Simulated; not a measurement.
Input (CCSD(T)/aug-cc-pVTZ):

Input:
```yaml
crystal:
  periodic: [false, false, false]
  atoms:
    - {symbol: N, position_ang: [-0.00000000, -0.00000000, -1.19434265]}
    - {symbol: N, position_ang: [-0.00000000, -0.00000000, -0.07337328]}
    - {symbol: O, position_ang: [0.00000000, 0.00000000, 1.10925144]}
basis:
  gaussian:
    orbitals: aug-cc-pVTZ
magnetization: {spin_polarized: true, initial_magnetization: 2}
correlation: {method: ccsd_t, electrons: outside_noble_gas}
```

End of the output:

```
cycle   1  -15.63494100 eV  change    -1.4e0 eV  update   2.4e-2
cycle   2  -15.68297985 eV  change   -4.8e-2 eV  update   6.4e-3
cycle   3  -15.68271991 eV  change    2.6e-4 eV  update   4.1e-3
cycle   4  -15.68493167 eV  change   -2.2e-3 eV  update   1.9e-3
cycle   5  -15.68680792 eV  change   -1.9e-3 eV  update   1.0e-3
cycle   6  -15.68744004 eV  change   -6.3e-4 eV  update   4.7e-4
cycle   7  -15.68760993 eV  change   -1.7e-4 eV  update   2.1e-4
cycle   8  -15.68776064 eV  change   -1.5e-4 eV  update   1.0e-4
cycle   9  -15.68772331 eV  change    3.7e-5 eV  update   5.7e-5
cycle  10  -15.68776384 eV  change   -4.1e-5 eV  update   3.0e-5
cycle  11  -15.68778396 eV  change   -2.0e-5 eV  update   1.4e-5
cycle  12  -15.68778406 eV  change   -1.0e-7 eV  update   5.9e-6
coupled cluster: 0.98 GiB planned
perturbative correction -0.75357836 eV, -0.0276934940 hartree
Total energy: -5012.08320025 eV, -184.1906602971 hartree
```

This state (charge 0, triplet) is run at the relaxed geometry of the species with charge 0 and multiplicity 1, and is a spin state other than that species' own.
